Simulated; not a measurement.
Input:

Input:
```yaml
crystal:
  periodic: [false, false, false]
  atoms:
    - {symbol: C, position_ang: [1.16910222, -0.36617596, 0.02828903]}
    - {symbol: C, position_ang: [-0.10408161, 0.53431809, 0.00128847]}
    - {symbol: N, position_ang: [-1.34669152, -0.13737348, 0.07933010]}
    - {symbol: H, position_ang: [2.11280067, 0.21329900, 0.02223681]}
    - {symbol: H, position_ang: [1.14463869, -1.00560646, 0.91783451]}
    - {symbol: H, position_ang: [1.17011329, -1.02478128, -0.84891733]}
    - {symbol: H, position_ang: [0.06656603, 1.21425004, -0.89406259]}
    - {symbol: H, position_ang: [-0.00646576, 1.21717278, 0.86877351]}
    - {symbol: H, position_ang: [-1.45093600, -0.66157262, -0.79864059]}
basis:
  gaussian:
    orbitals: 6-31G*
hamiltonian:
  xc: {name: PBE0}
total_charge: -1
```

Problem. Which total energy does the run end on?

Solution. -134.32147 Eh (PBE0/6-31G*).

It need not be the lowest isomer of its formula. Whether it binds its extra electron was not tested at this geometry.
